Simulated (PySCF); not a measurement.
# One shape, several levels: BOF (fluoro(oxo)borane)

Aim: a comparison of 4 runs (CCSD(T)/cc-pVDZ, CCSD(T)/cc-pCVDZ, CCSD(T)/cc-pwCVDZ, CCSD(T)/cc-pVTZ) of BOF (fluoro(oxo)borane). 

The results are computed with PySCF 2.14.0.

### 1 The system as given

BOF has 3 atoms, charge 0, and is taken as a singlet. As SMILES, `O=BF`. Geometry: relaxed at PBE0-D4/def2-TZVP.

Bond lengths: O1–B2 1.206 Å, B2–F3 1.282 Å. Angles: O1–B2–F3 180.0°.

### 2 A single-point energy at CCSD(T)/cc-pVDZ (run 1)

The input, input.py:

```python
from pyscf import gto, cc

system = gto.M(
    atom='O 0.983100 -0.565100 0.479900; B 0.020300 -0.011600 0.009900; F -1.003400 0.576800 -0.489800',
    max_memory=1860,
    basis='cc-pvdz',
    verbose=3,
)

calc0 = system.RHF()
calc0.conv_tol = 1e-10
calc0.kernel()
if not calc0.converged:
    calc0 = calc0.newton().run(calc0.mo_coeff, calc0.mo_occ)

mycc = cc.CCSD(calc0, frozen=3)
mycc.kernel()
e_t = mycc.ccsd_t()
e_final = mycc.e_tot + e_t
print('E = %.10f Eh' % e_final)
```

Launch:

```
$ OMP_NUM_THREADS=1 python input.py
```

The program printed:

```text
converged SCF energy = -199.082839124188
E(CCSD) = -199.5314325394298  E_corr = -0.4485934152421858
CCSD(T) correction = -0.0116376064084377
E = -199.5430701458 Eh
```

Run time: 1.3 s. Hardware: 1 thread of Intel Xeon at 2.60GHz (Ice Lake), shared host; peak memory 0.14 GiB.

### 3 A single-point energy at CCSD(T)/cc-pCVDZ (run 2)

The input, calc.py:

```python
from pyscf import gto, cc

mol = gto.M(
    atom='''
O      1.857790    -1.067884     0.906880
B      0.038361    -0.021921     0.018708
F     -1.896151     1.089994    -0.925588
''',
    max_memory=1860,
    charge=0,
    verbose=4,
    unit='bohr',
    basis='cc-pcvdz',
)

mf = mol.RHF()
mf.conv_tol = 1e-10
mf.kernel()
if not mf.converged:
    mf = mf.newton().run(mf.mo_coeff, mf.mo_occ)

mycc = cc.CCSD(mf)
mycc.kernel()
e_t = mycc.ccsd_t()
e_final = mycc.e_tot + e_t
print(f'total energy: {e_final:.8f} hartree')
```

Launch:

```
$ OMP_NUM_THREADS=1 python calc.py
```

The program printed:

```text
PySCF version 2.14.0

[INPUT] num. atoms = 3
[INPUT] num. electrons = 22
[INPUT] charge = 0
[INPUT] spin (= nelec alpha-beta = 2S) = 0
[INPUT] symmetry False subgroup None
[INPUT] Mole.unit = bohr
[INPUT] Symbol           X                Y                Z      unit          X                Y                Z       unit  Magmom
[INPUT]  1 O      0.983100130675  -0.565099876706   0.479900229039 AA    1.857790000000  -1.067884000000   0.906880000000 Bohr   0.0
[INPUT]  2 B      0.020299766988  -0.011600093641   0.009899847262 AA    0.038361000000  -0.021921000000   0.018708000000 Bohr   0.0
[INPUT]  3 F     -1.003399897663   0.576799984840  -0.489800076301 AA   -1.896151000000   1.089994000000  -0.925588000000 Bohr   0.0

nuclear repulsion = 51.4389485189899
number of shells = 21
number of NR pGTOs = 90
number of NR cGTOs = 54
basis = cc-pcvdz
ecp = {}

[... 41 lines left out ...]
converged SCF energy = -199.08379182629
[... 11 lines left out ...]
Init t2, MP2 energy = -199.646228377114  E_corr(MP2) -0.562436550824698
[... 12 lines left out ...]
CCSD converged
[... 2 lines left out ...]
total energy: -199.66435360 hartree
```

Run time: 3.6 s. Hardware: 1 thread of Intel Xeon at 2.60GHz (Ice Lake), shared host; peak memory 0.2 GiB.

Run 3 isn't shown in full; the table further down has it.

### 4 The energy at CCSD(T)/cc-pVTZ (run 4)

The input, input.py:

```python
from pyscf import gto, scf, cc

system = gto.Mole()
system.atom = [
    ('O', (0.983100, -0.565100, 0.479900)),
    ('B', (0.020300, -0.011600, 0.009900)),
    ('F', (-1.003400, 0.576800, -0.489800)),
]
system.charge = 0
system.verbose = 4
system.max_memory = 1860
system.basis = 'cc-pvtz'
system.build()

hf = scf.RHF(system)
hf.conv_tol = 1e-10
hf.kernel()
if not hf.converged:
    hf = hf.newton().run(hf.mo_coeff, hf.mo_occ)

mycc = cc.CCSD(hf, frozen=3)
mycc.kernel()
e_t = mycc.ccsd_t()
energy = mycc.e_tot + e_t
print(f'total energy: {energy:.8f} hartree')
```

Launch:

```
$ OMP_NUM_THREADS=1 python input.py
```

The program printed:

```text
PySCF version 2.14.0

[INPUT] num. atoms = 3
[INPUT] num. electrons = 22
[INPUT] charge = 0
[INPUT] spin (= nelec alpha-beta = 2S) = 0
[INPUT] symmetry False subgroup None
[INPUT] Mole.unit = angstrom
[INPUT] Symbol           X                Y                Z      unit          X                Y                Z       unit  Magmom
[INPUT]  1 O      0.983100000000  -0.565100000000   0.479900000000 AA    1.857789753060  -1.067884232992   0.906879567179 Bohr   0.0
[INPUT]  2 B      0.020300000000  -0.011600000000   0.009900000000 AA    0.038361440329  -0.021920823045   0.018708288633 Bohr   0.0
[INPUT]  3 F     -1.003400000000   0.576800000000  -0.489800000000 AA   -1.896151193389   1.089994028649  -0.925587855812 Bohr   0.0

nuclear repulsion = 51.4389501540037
number of shells = 27
number of NR pGTOs = 126
number of NR cGTOs = 90
basis = cc-pvtz
ecp = {}

[... 41 lines left out ...]
converged SCF energy = -199.155551540636
[... 12 lines left out ...]
Init t2, MP2 energy = -199.726109480092  E_corr(MP2) -0.57055793945642
[... 12 lines left out ...]
CCSD converged
[... 2 lines left out ...]
total energy: -199.74385478 hartree
```

It took 11 s on 1 thread of Intel Xeon at 2.60GHz (Ice Lake), shared host; peak memory 0.46 GiB.

### 5 The series

| run | level | frozen core orbitals | energy (Eh) | dipole moment (D) of the reference | HOMO energy (eV) | LUMO energy (eV) | wall time |
| --- | --- | --- | --- | --- | --- | --- | --- |
| 1 | CCSD(T)/cc-pVDZ | 3 | -199.543070 | 2.21 | -14.11 | 4.00 | 1.3 s |
| 2 | CCSD(T)/cc-pCVDZ | 0 | -199.664354 | 2.21 | -14.12 | 3.95 | 3.6 s |
| 3 | CCSD(T)/cc-pwCVDZ | 0 | -199.651465 | 2.21 | -14.12 | 3.95 | 3.9 s |
| 4 | CCSD(T)/cc-pVTZ | 3 | -199.743855 | 2.39 | -14.24 | 2.98 | 11 s |

### 6 Results

| quantity | value |
| --- | --- |
| run 4: total energy | -199.74385 Eh |
| run 4: dipole moment (Hartree–Fock density) | 2.39 D |
| run 4: HOMO energy (Hartree–Fock orbitals) | -14.24 eV |
| run 4: LUMO energy (Hartree–Fock orbitals) | 2.98 eV |
| run 4: HOMO–LUMO gap (Hartree–Fock orbitals) | 17.21 eV |
| run 4: correlation energy (3 core orbitals frozen) | -588.3 mEh |
| run 4: (T) correction | -21.25 mEh |
| run 4: T1 diagnostic | 0.016 |

What this shows: Over the runs the total energy spans 5.464 eV. All runs together took 20 s, the longest 11 s.
